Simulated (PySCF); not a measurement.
Input of a response calculation (the driver script's job line, then coordinates in Å):

```
{"job": {"kind": "uv", "xc": "PBE0", "basis": "def2-SVPD", "nstates": 6, "ntriplets": 2}, "charge": 0, "multiplicity": 1}
C      1.811468    -0.219586     0.017048
C      0.662363    -0.600151     0.968638
C     -0.316297     0.039322    -0.003404
C      0.806074     0.429334    -0.951995
C     -1.670680    -0.466519    -0.375891
C     -1.524244     0.847639     0.338891
H      2.346963    -1.069982    -0.398584
H      2.532584     0.474422     0.442462
H      0.704386    -0.119096     1.945173
H      0.524146    -1.671484     1.111322
H      0.930927     1.503717    -1.083334
H      0.751410    -0.039660    -1.933912
H     -1.954619    -0.451515    -1.417913
H     -2.074196    -1.303456     0.174814
H     -1.709153     1.754138    -0.218555
H     -1.828732     0.901819     1.373829
```

Level of theory: TDDFT PBE0/def2-SVPD, vertical, gas phase, core orbitals frozen in the response in PySCF. Job line and output are in the format of a driver script around the code.

Question: What does the script print for it, SCF cycles aside?

Answer: 
```
converged SCF energy = -234.1606253734

Static polarisability (au): isotropic 66.538, principal 61.202 63.744 74.670

Singlet excitations
state   eV       nm        f      main configurations
  1   7.3771    168.1   0.02655   H->L 0.97
  2   7.5891    163.4   0.00099   H-1->L 0.91
  3   7.6702    161.6   0.00324   H->L+1 0.96
  4   7.9005    156.9   0.01218   H-1->L+1 0.58, H->L+2 0.32, H-1->L 0.08
  5   7.9170    156.6   0.01406   H->L+2 0.63, H-1->L+1 0.35
  6   8.0981    153.1   0.00000   H->L+3 0.97

Triplet excitations (Tamm-Dancoff, eV): 7.2598 7.4741
```

Isolated species at its GFN2-xTB geometry, gas phase.

The species is spirohexane, `C1CC2(C1)CC2`.

H and L stand for HOMO and LUMO.

Without π bonds the low states may be Rydberg-like; a valence basis with one diffuse set may place them up to an eV too high.

Time and hardware: the TDDFT PBE0/def2-SVPD run behind this (16 atoms in its input) took 45 s of wall time on one thread of Arm Neoverse N1, with a peak memory of 0.81 GiB. The host was shared with other jobs.
